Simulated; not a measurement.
Task: an active-space calculation of BClH3P, SMILES PBCl, with the program's Python interface. Give the script and its output. Use (for the species named): Hartree-Fock, def2-SVP basis, multiplicity 1.

```yaml
atoms:
  - { symbol: P, position_ang: [-1.0134, -0.3070, -0.6060] }
  - { symbol: B, position_ang: [0.7656, 0.2177, -0.0774] }
  - { symbol: Cl, position_ang: [2.1381, -1.0112, -0.1198] }
  - { symbol: H, position_ang: [-1.2308, -1.1116, 0.5838] }
  - { symbol: H, position_ang: [-1.6342, 0.8889, -0.0629] }
  - { symbol: H, position_ang: [0.9747, 1.3232, 0.2823] }
```

`cas_bclh3p.py`
```python
import logging
import sys

import dft as az
from ase import Atoms

logging.basicConfig(stream=sys.stdout, format="%(levelname)s %(message)s")
logger = logging.getLogger("dft_job")
logger.setLevel(logging.INFO)

params = {
    "basis_set": "def2-SVP",
}


def main() -> None:
    atoms = Atoms(["P", "B", "Cl", "H", "H", "H"], positions=[
        [-1.0134, -0.307, -0.606],
        [0.7656, 0.2177, -0.0774],
        [2.1381, -1.0112, -0.1198],
        [-1.2308, -1.1116, 0.5838],
        [-1.6342, 0.8889, -0.0629],
        [0.9747, 1.3232, 0.2823],
    ])
    molecule = az.Crystal.molecule_from_ase(atoms)

    model = (
        molecule.calculation()
        .basis(gaussian=params["basis_set"])
        .correlation(active_electrons=6, active_orbitals=7)
    )
    for method in [None, "sc_nevpt2"]:
        summary = (model if method is None else model.correlation(method)).run().report
        space = summary["configurations"]
        state = space["states"][0]
        print(method or "casscf", f"total {summary['free_energy_ev'] / 27.211386246:.6f} Ha, active-space state {state['energy']['hartree']:.6f} Ha, mean field {summary['reference_energy_ev'] / 27.211386246:.6f} Ha")
        print("  determinants", state["n_determinants"], " natural occupations", [round(n, 3) for n in space["natural_occupations"]])
    print("effectively unpaired electrons, sum of min(n, 2 - n):", round(sum(min(n, 2 - n) for n in space["natural_occupations"]), 3))


if __name__ == "__main__":
    main()
```

```console
$ python cas_bclh3p.py
casscf total -826.475627 Ha, active-space state -826.475627 Ha, mean field -826.419685 Ha
  determinants 1225  natural occupations [1.985, 1.969, 1.956, 0.036, 0.026, 0.017, 0.011]
sc_nevpt2 total -826.759935 Ha, active-space state -826.475548 Ha, mean field -826.419685 Ha
  determinants 1225  natural occupations [1.985, 1.969, 1.956, 0.036, 0.026, 0.017, 0.011]
effectively unpaired electrons, sum of min(n, 2 - n): 0.18
```

Notes:
- Total energies depend on the basis set; only differences at equal settings carry meaning.
- The geometry is a force-field or estimated start, not a minimum of this method, and the basis set is short of its limit. The active space starts as a window about the frontier orbitals and is then optimised, not chosen by chemistry.
- Hardware and time: 20 s on 1 thread of Arm Neoverse V2, with other jobs on the host, peak memory 0.23 GiB.
